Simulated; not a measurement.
in.yaml

```yaml
crystal:
  periodic: [false, false, false]
  atoms:
    - {symbol: Li, position_ang: [0.000000, 0.000000, -0.569453]}
    - {symbol: H, position_ang: [0.000000, 0.488367, 1.960717]}
    - {symbol: H, position_ang: [0.000000, -0.488367, 1.960717]}
basis:
  gaussian: {orbitals: cc-pVQZ}
total_charge: 1
magnetization: {spin_polarized: false}
correlation: {method: bccd_t, electrons: outside_noble_gas}
```

```sh
$ dft run in.yaml --threads 1 --pin off --events-out ev --progress --plain --max-ram 2393MiB
```

The program prints:

```
641 factors; integrals over basis functions are off by at most 1.1e-3 eV
mean field evaluation 1: about -227.2170 eV, gradient 3.7e0 eV
mean field evaluation 2: about -227.2167 eV, gradient 3.7e0 eV
mean field evaluation 4: about -227.2719 eV, gradient 9.2e-2 eV
mean field evaluation 8: about -227.2720 eV, gradient 8.7e-7 eV
mean field -227.27198774 eV, -8.3520914988 hartree, gradient 8.2e-7 eV, S^2 0.000000; 0 other end points of the search recorded, 0 dependent functions left out
1 core orbitals not correlated: weight in the atoms' cores, before any rotation towards them, 1.000 or more for the frozen orbitals, at most 0.000 for the correlated occupied ones
reference -227.27198774 eV, -8.3520914988 hartree; 1, 1 occupied and 113, 113 virtual orbitals, 641 factors
second order -0.93107356 eV of doubles, -0.00000000 eV of singles
cycle   1  -1.08515188 eV  change   -1.5e-1 eV  update   3.4e-2
cycle   2  -1.18690191 eV  change   -1.0e-1 eV  update   1.5e-2
cycle   3  -1.18684301 eV  change    5.9e-5 eV  update   2.2e-3
cycle   4  -1.18750583 eV  change   -6.6e-4 eV  update   5.5e-4
cycle   5  -1.18748822 eV  change    1.8e-5 eV  update   1.2e-4
cycle   6  -1.18743588 eV  change    5.2e-5 eV  update   4.0e-5
cycle   7  -1.18743075 eV  change    5.1e-6 eV  update   9.7e-6
cycle   8  -1.18743281 eV  change   -2.1e-6 eV  update   2.8e-6
cycle   9  -1.18743349 eV  change   -6.8e-7 eV  update   5.0e-7
perturbative correction 0.00000000 eV, 0.0000000000 hartree
Total energy: -228.45942122 eV, -8.3957288745 hartree
```

Ran on 1 thread of Intel Xeon, shared host: 2.7 s wall, 0.47 GiB peak host memory.
